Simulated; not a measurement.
The input, for the program:

```yaml
crystal:
  periodic: [false, false, false]
  atoms:
    - {symbol: P, position_ang: [0.000000, -0.061164, 0.000000]}
    - {symbol: H, position_ang: [0.000000, 0.939781, -1.030106]}
    - {symbol: H, position_ang: [0.000000, 0.939781, 1.030106]}
basis:
  gaussian: {orbitals: aug-cc-pVTZ}
total_charge: -1
correlation: {method: sc_nevpt2, electrons: outside_noble_gas, active_space: {window: {electrons: 8, orbitals: 6}, shells: [{species: H, l: s, shell: 1}, {species: P, l: s, shell: 3}, {species: P, l: p, shell: 3}]}}
```

```sh
$ dft run in.yaml --threads 2 --pin off --events-out ev --progress --plain --max-ram 16896MiB --backend cuda --devices 0, --max-vram 18GiB
```

Output:

```
1093 factors; integrals over basis functions are off by at most 1.4e-7 eV
mean field evaluation 1: about -9302.6302 eV, gradient 1.1e1 eV
mean field evaluation 2: about -9302.6313 eV, gradient 1.1e1 eV
mean field evaluation 4: about -9303.2681 eV, gradient 1.3e0 eV
mean field evaluation 8: about -9303.2838 eV, gradient 1.2e-3 eV
mean field -9303.28384115 eV, -341.8893751700 hartree, gradient 5.3e-6 eV, S^2 0.000000; 0 other end points of the search recorded, 0 dependent functions left out
reference -9303.28384115 eV, -341.8893751700 hartree; 9, 9 occupied and 87, 87 virtual orbitals, 1093 factors
state -9304.14337326 eV, -341.9209623924 hartree
state -9304.14337326 eV, -341.9209623924 hartree; corrected -9307.86301453 eV, -342.0576566877 hartree
Total energy: -9307.86301453 eV, -342.0576566877 hartree
Checks for a lower state left out: starts, orbital_swaps
```

Natural occupations: 1.9994 1.9966 1.9785 1.9735 0.0291 0.0228.

For the same geometry and basis RCCSDT(Q) lies 1284.1 meV lower.

Ran on 2 threads of AMD EPYC 7R13 with a shared H100 80 GB, shared host: 3.3 s wall, 0.8 GiB peak host memory.
